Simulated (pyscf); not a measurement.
Four-centre exchange: `[NH2][SiH2][NH][SiH2][NH2]` + `[FH]` → `[NH2][SiH2][NH][SiH]([NH2])[F]` + `[H][H]`

Gas phase, singlet surface, charge 0. Bonds broken: Si2–H8, F15–H16. Bonds formed: Si2–F15, H8–H16. PySCF, gas phase, ωB97X-D3(BJ)/def2-SVP geometries.

Transition state (Å):

```xyz
16

N     -0.9930     1.6819     1.8015
Si    -0.1595     0.7731     0.6242
N     -0.4535    -0.8263     0.0746
Si    -1.0377    -1.2426    -1.5227
N      0.0190    -0.8953    -2.8453
H     -0.9616     1.4758     2.7918
H     -1.6578     2.3991     1.5407
H      1.4981     1.1828     0.4949
H     -0.4327     1.5706    -0.6169
H     -0.2257    -1.5833     0.7121
H     -1.2841    -2.7116    -1.4597
H     -2.2858    -0.4874    -1.8227
H      0.9438    -1.3080    -2.9051
H      0.0006     0.0241    -3.2731
F      0.8955     0.0017     2.1219
H      1.5097     0.6491     1.3115
```

One imaginary mode, 1028i cm⁻¹; descent along it reached the two sides named.

| bond | change | reactant side (Å) | saddle | product side |
|---|---|---|---|---|
| Si2–H8 | breaks | 1.508 | 1.712 | 4.5 |
| F15–H16 | breaks | 0.932 | 1.205 | 2.372 |
| Si2–F15 | forms | 3.0 | 1.988 | 1.644 |
| H8–H16 | forms | 1.786 | 0.976 | 0.761 |

Electronic energies relative to the separated reactants (kJ/mol):

```json
[
 {"level": "ωB97X-D3(BJ)/def2-TZVP", "barrier": "80.6", "reaction energy": "-155.9", "reverse barrier": "236.6"},
 {"level": "PBE/def2-TZVP", "barrier": "55.0", "reaction energy": "-151.2", "reverse barrier": "206.3"},
 {"level": "r²SCAN/def2-TZVP", "barrier": "58.2", "reaction energy": "-164.2", "reverse barrier": "222.4"},
 {"level": "B3LYP-D3(BJ)/def2-TZVP", "barrier": "78.4", "reaction energy": "-158.6", "reverse barrier": "237.0"},
 {"level": "PBE0-D3(BJ)/def2-TZVP", "barrier": "71.3", "reaction energy": "-148.9", "reverse barrier": "220.2"},
 {"level": "M06-2X/def2-TZVP", "barrier": "84.4", "reaction energy": "-166.2", "reverse barrier": "250.6"},
 {"level": "ωB97M-D3(BJ)/def2-TZVP", "barrier": "77.7", "reaction energy": "-156.5", "reverse barrier": "234.2"},
 {"level": "HF/def2-TZVP", "barrier": "152.0", "reaction energy": "-153.0", "reverse barrier": "305.0"}
]
```

With ωB97M-D3(BJ)/def2-TZVP energies and thermal terms (ideal gas, 1 atm, RRHO with modes under 100 cm⁻¹ raised to 100, one conformer, R ln 2 for chiral ones without a mode under 150 cm⁻¹), in kJ/mol:

| T (K) | ΔH‡ | ΔG‡ | ΔH | ΔG |
|---|---|---|---|---|
| 298 | 73.9 | 118.7 | -165.7 | -155.8 |
| 600 | 72.4 | 164.8 | -163.3 | -146.8 |
| 900 | 73.0 | 211.0 | -161.4 | -138.9 |
| 1200 | 74.6 | 256.8 | -160.2 | -131.7 |

A hydrogen exchange that only gives back the same molecules, H₂N–SiH₂–NH–SiH₂–NH₂ + HF, has a lower saddle (barrier +54.5 kJ/mol at ωB97M-D3(BJ)/def2-TZVP, against +77.7 kJ/mol here). This is the saddle that the search found; another between the same sides may lie lower.
